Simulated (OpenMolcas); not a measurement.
**triplet [CH3]+: levels of theory compared**

We compute a comparison of 6 runs (ROHF/3-21G, UHF/3-21G, U-r2SCAN/3-21G, UM06-2X/3-21G, UPBE/3-21G, UPBE0/3-21G) of triplet [CH3]+. 

The calculation is run with OpenMolcas 26.06.

## (1) The molecule

[CH3]+ has 4 atoms, charge +1, and is taken as a triplet. As SMILES of the parent species, `[CH3+]`. The coordinates come from a GFN2-xTB relaxation. That shape belongs to the parent species and isn't relaxed for this state.

Bond lengths: C1–H2 1.103 Å, C1–H3 1.103 Å, C1–H4 1.103 Å. Angles: H2–C1–H3 119.9°, H2–C1–H4 120.1°, H3–C1–H4 120.0°.

## (2) A single-point energy at ROHF/3-21G (run 1)

step1.input

```
* CH3 Hartree-Fock
&gateway
baslib
$CurrDir
coord
4
bohr
C      0.00079368    -0.00083148    -0.00001890
H      0.51391102     1.14164024     1.66705970
H     -1.89286307     0.19377252    -0.84901615
H      1.37815837    -1.33458128    -0.81804354
basis
3-21G
group
NoSym
&seward
&scf
uhf
charge
1
spin
3
prorbitals
1 1
&rasscf
fileorb
$Project.UnaOrb
spin
3
nactel
2 0 0
inactive
3
ras2
2
outorbitals
Canonical
orblisting
Nothing
```

The basis set 3-21G is read from a file made from the Basis Set Exchange's data (not shown).

Run with:

```
$ export MOLCAS_MEM=1860
$ pymolcas step1.input > step1.log
```

What it wrote:

```text
--- Start Module: gateway ---
[...]
--- Stop Module: gateway /rc=_RC_ALL_IS_WELL_ ---
[...]
      Basis functions           15
[...]
--- Start Module: scf ---
[...]
       Convergence after  41 Iterations
[...]
::    Total SCF energy                                -38.8279834853
[...]
      Total spin, S                                     1.0026184606
[...]
--- Stop Module: scf /rc=_RC_ALL_IS_WELL_ ---
[...]
--- Start Module: rasscf ---
[...]
      Number of active orbitals                  2
[...]
      Spin quantum number                      1.0
[...]
      Active orbitals                            2
[...]
      Number of CSFs                             1
[...]
      Number of root(s) required                 1
[...]
      Convergence after 13 iterations
[...]
      printout of CI-coefficients larger than  0.05 for root  1
      energy=     -38.824932
      conf/sym  11     Coeff  Weight
             1  uu   1.00000 1.00000
      Natural orbitals and occupation numbers for root  1
      sym 1:   1.000000   1.000000
      ************************************************************************************************************************
      *                                                    Final results                                                     *
[...]
::    RASSCF root number  1 Total energy:    -38.82493235
[...]
      Total electronic charge=    8.000000
      Total            charge=    1.000000
[...]
      Dipole Moment (debye):
      Origin of the operator (angstrom)=    0.0003   -0.0003   -0.0000
                   X= -8.1683E-01               Y=  9.4154E-02               Z= -3.5524E-01           Total=  8.9570E-01
      Center of Charge (angstrom)
[...]
--- Stop Module: rasscf /rc=_RC_ALL_IS_WELL_ ---
[...]
```

Run time: 2.7 s. Hardware: 1 thread of Arm Neoverse V2, shared host; peak memory 0.37 GiB.

## (3) The energy at UHF/3-21G (run 2)

mol.input

```
* CH3 Hartree-Fock

&GATEWAY
 BasLib = $CurrDir
 Coord
 4
 bohr
 C      0.00079368    -0.00083148    -0.00001890
 H      0.51391102     1.14164024     1.66705970
 H     -1.89286307     0.19377252    -0.84901615
 H      1.37815837    -1.33458128    -0.81804354
 Basis = 3-21G
 Group = NoSym

&SEWARD

&SCF
 UHF
 Charge = 1
 Spin = 3
 Thresholds = 1e-10 1e-07 1e-07 1e-05
 PrOrbitals = 1 1
```

The basis set 3-21G is read from a file made from the Basis Set Exchange's data (not shown).

Run with:

```
$ export MOLCAS_MEM=1860
$ pymolcas mol.input > mol.log
```

What it wrote:

```text
--- Start Module: gateway ---
[...]
--- Stop Module: gateway /rc=_RC_ALL_IS_WELL_ ---
--- Start Module: seward ---
[...]
      Basis functions           15
--- Stop Module: seward /rc=_RC_ALL_IS_WELL_ ---
--- Start Module: scf ---
[...]
       Convergence after  42 Iterations
[...]
::    Total SCF energy                                -38.8279834853
[...]
      Total spin, S                                     1.0026184643
[...]
      Total electronic charge=    8.000000
      Total            charge=    1.000000
[...]
      Dipole Moment (debye):
      Origin of the operator (angstrom)=    0.0003   -0.0003   -0.0000
                   X= -8.0913E-01               Y=  1.9765E-01               Z= -2.2633E-01           Total=  8.6312E-01
      Center of Charge (angstrom)
[...]
--- Stop Module: scf /rc=_RC_ALL_IS_WELL_ ---
[...]
```

Run time: 2 s. Hardware: 1 thread of Arm Neoverse V2, shared host; peak memory 0.37 GiB.

Run 3 isn't shown in full; the table further down has it.

## (4) The energy at UM06-2X/3-21G (run 4)

mol.input

```
* CH3 Kohn-Sham DFT

&GATEWAY
  BasLib=$CurrDir
  Coord
  4
  bohr
  C      0.00079368    -0.00083148    -0.00001890
  H      0.51391102     1.14164024     1.66705970
  H     -1.89286307     0.19377252    -0.84901615
  H      1.37815837    -1.33458128    -0.81804354
  Basis=3-21G
  Group=NoSym

&SEWARD
  GridInput
  Grid=UltraFine
  End of Grid

&SCF
  UHF
  Charge=1
  Spin=3
  KSDFT=M062X
  Thresholds=1e-10 1e-07 1e-07 1e-05
  PrOrbitals=1 1
```

The basis set 3-21G is read from a file made from the Basis Set Exchange's data (not shown).

Run with:

```
$ export MOLCAS_MEM=1860
$ pymolcas mol.input > mol.log
```

What it wrote:

```text
--- Start Module: gateway ---
[...]
--- Stop Module: gateway /rc=_RC_ALL_IS_WELL_ ---
--- Start Module: seward ---
[...]
      Basis functions           15
--- Stop Module: seward /rc=_RC_ALL_IS_WELL_ ---
--- Start Module: scf ---
[...]
       Convergence after  41 Iterations
[...]
::    Total KS-DFT energy                             -39.0441849811
[...]
      Total spin, S                                     1.0011461622
[...]
      Total electronic charge=    8.000000
      Total            charge=    1.000000
[...]
      Dipole Moment (debye):
      Origin of the operator (angstrom)=    0.0003   -0.0003   -0.0000
                   X= -5.4350E-01               Y=  7.2414E-02               Z= -2.2513E-01           Total=  5.9272E-01
      Center of Charge (angstrom)
[...]
--- Stop Module: scf /rc=_RC_ALL_IS_WELL_ ---
[...]
```

It took 15 s on 1 thread of Arm Neoverse V2, shared host; peak memory 0.37 GiB.

Run 5 isn't shown in full; the table further down has it.

## (5) A single-point energy at UPBE0/3-21G (run 6)

mol.inp

```
* CH3 Kohn-Sham DFT
>>> EXPORT MOLCAS_PRINT=2

&GATEWAY
 BasLib=$CurrDir
 Coord
 4
 bohr
 C      0.00079368    -0.00083148    -0.00001890
 H      0.51391102     1.14164024     1.66705970
 H     -1.89286307     0.19377252    -0.84901615
 H      1.37815837    -1.33458128    -0.81804354
 Basis=3-21G
 Group=NoSym

&SEWARD
 GridInput
 Grid=UltraFine
 End of Grid

&SCF
 UHF
 Charge=1
 Spin=3
 KSDFT=PBE0
 Thresholds=1e-10 1e-07 1e-07 1e-05
 PrOrbitals=1 1
```

The basis set 3-21G is read from a file made from the Basis Set Exchange's data (not shown).

Run with:

```
$ export MOLCAS_MEM=1860
$ pymolcas mol.inp > mol.log
```

What it wrote:

```text
--- Start Module: gateway ---
[...]
--- Stop Module: gateway /rc=_RC_ALL_IS_WELL_ ---
--- Start Module: seward ---
[...]
      Basis functions           15
--- Stop Module: seward /rc=_RC_ALL_IS_WELL_ ---
--- Start Module: scf ---
[...]
       Convergence after  25 Iterations
[...]
::    Total KS-DFT energy                             -39.0216747190
[...]
      Total spin, S                                     1.0009572225
[...]
      Total electronic charge=    8.000000
      Total            charge=    1.000000
[...]
      Dipole Moment (debye):
      Origin of the operator (angstrom)=    0.0003   -0.0003   -0.0000
                   X= -5.6903E-01               Y=  7.7472E-02               Z= -2.3371E-01           Total=  6.2001E-01
      Center of Charge (angstrom)
[...]
--- Stop Module: scf /rc=_RC_ALL_IS_WELL_ ---
[...]
```

It took 7.2 s on 1 thread of Arm Neoverse V2, shared host; peak memory 0.37 GiB.

## (6) Overview of the runs

| run | level | SCF convergence threshold | integration grid | energy (Eh) | wall time |
| --- | --- | --- | --- | --- | --- |
| 1 | ROHF/3-21G | – | – | -38.824932 | 2.7 s |
| 2 | UHF/3-21G | 1e-10 | – | -38.827983 | 2 s |
| 3 | U-r2SCAN/3-21G | 1e-10 | UltraFine | -39.049512 | 11 s |
| 4 | UM06-2X/3-21G | 1e-10 | UltraFine | -39.044185 | 15 s |
| 5 | UPBE/3-21G | 1e-10 | UltraFine | -39.014756 | 8.1 s |
| 6 | UPBE0/3-21G | 1e-10 | UltraFine | -39.021675 | 7.2 s |

## (7) Summary of results

```
                                 quantity         value
                      run 6: total energy  -39.02167 Eh
run 6: HOMO energy (highest over α and β)     -16.91 eV
                              run 6: ⟨S²⟩         2.003
```

**Reading.** Totals of different functionals can't be ranked against each other. All runs together took 47 s, the longest 15 s.
